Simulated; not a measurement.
A made-up structure of C3H5O (charge +1), singlet:

C1  (-0.229, -0.290, 0.696)
C2  (0.146, 0.301, -0.526)
O3  (-0.186, 1.565, -0.690)
C4  (0.015, -1.470, 0.992)
H5  (0.052, 2.013, -1.516)
H6  (-0.663, 2.061, -0.007)
H7  (0.674, -0.362, -1.200)
H8  (-0.330, -1.802, 1.968)
H9  (0.548, -2.126, 0.300)
(Å)

It is relaxed with PBE-D4/def2-SVP and then PBE0-D4/def2-TZVP. Atoms count as bonded within 1.22 times the sum of their covalent radii (H–H: 0.88 Å). The end point is not checked to be a true minimum.

(1) Does its bonding change? (Judge from chemistry; the calculation decides.)

Answers

(1) The calculation gives: No: no bond forms or breaks.

Where it ends: The first stage lowers the energy by 4.10 eV in 20 steps. It ends as C₃H₅O ([CH2][C][CH][OH2]), total charge +1:
C1  (0.062, -0.627, 0.130)
C2  (0.091, 0.130, -0.911)
O3  (0.046, 1.612, -0.717)
C4  (0.057, -1.443, 1.139)
H5  (-0.794, 2.017, -1.005)
H6  (0.252, 1.873, 0.200)
H7  (0.203, -0.078, -1.964)
H8  (-0.872, -1.862, 1.515)
H9  (0.984, -1.732, 1.629)
(Å)

Labels in which every atom is bracketed show which atoms are joined, not bond orders.

For scale, one of the runs: PBE0-D4/def2-TZVP relaxation, 154 basis functions, launched by `dft run in.yaml --threads 2 --pin off --events-out ev --progress --plain --max-ram 4352MiB`. The run took about 25 s on 2 CPU threads of an Arm Neoverse V2 (shared host).
